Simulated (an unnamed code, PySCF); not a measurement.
Gas-phase reaction (SMILES): CC(C)C → C[C](C)C + H atom; the C-H bond at the site shown breaks (other sites are not compared here).

Each molecule is optimised on its own at B3LYP-D3(BJ)/def2-TZVP (unnamed code). Correlated levels leave the core frozen unless marked. Open shells are spin-unrestricted. Spin-orbit coupling is left out. Non-relativistic. Basis-set limits of correlation are two-point, X^-3; Hartree-Fock from the larger set. The bracket is a focal-point correction in the basis named. Thermal terms are rigid-rotor harmonic-oscillator values from B3LYP-D3(BJ) frequencies (PySCF) at 298.15 K and 1 atm. 1 Eh = 627.5095 kcal/mol. Atoms have translation alone. Electronic entropy comes from spin alone.

```csv
species,"E, RI-MP2/CBS(cc-pVTZ,cc-pVQZ)+[CCSD(T)-MP2]/cc-pVDZ (unnamed code) (Eh)","E, wB97X-V/def2-TZVPD (unnamed code) (Eh)",H - E (Eh),G - E (Eh)
CC(C)C,-158.24194,-158.46573,0.13782,0.10460
C[C](C)C,-157.57376,-157.80209,0.12342,0.08782
H atom,-0.49995,-0.50049,0.00236,-0.01065
```

Task: Work out ΔE and ΔH, ΔG, ΔS and the equilibrium constant at 298.15 K at the first level, then ΔH at the second.

Result: 
1. ΔE = [(-157.57376) + (-0.49995)] - [(-158.24194)] = 0.16823 Eh = 105.6 kcal/mol at RI-MP2/CBS(cc-pVTZ,cc-pVQZ)+[CCSD(T)-MP2]/cc-pVDZ.
2. The terms H - E add up to -0.01204 Eh, so ΔH = (0.16823 + (-0.01204))×627.5095 = 98.0 kcal/mol.
3. The terms G - E add up to -0.02743 Eh, so ΔG = 88.4 kcal/mol, and ΔS = (-0.01204 - (-0.02743))×627509.5/298.15 = 32.4 cal/(mol K).
4. log10 K = -ΔG/(RT ln 10) = -64.8, with RT ln 10 = 1.3642 kcal/mol.
5. With ΔH and ΔS taken as constant, ΔG changes sign near ΔH/ΔS = 3020 K, a rough figure that leaves out heat capacities.
6. At wB97X-V/def2-TZVPD the same steps give ΔE = 102.4 and ΔH = 94.8 kcal/mol, a shift of -3.2 from the first level.
7. Tabulated enthalpies of formation (CC(C)C -32.4 kcal/mol, ATcT 1.112; C[C](C)C 12.3 kcal/mol, G2/97 table; H atom 52.1 kcal/mol, ATcT 1.112) give ΔH = 96.8, so the errors are +1.2 and -2.0 kcal/mol; the tables hold anharmonic motion, scalar relativity, spin-orbit effects, which both levels lack, and core correlation, which the frozen-core level lacks. G2/97 and CRC values are older and not checked against later work.
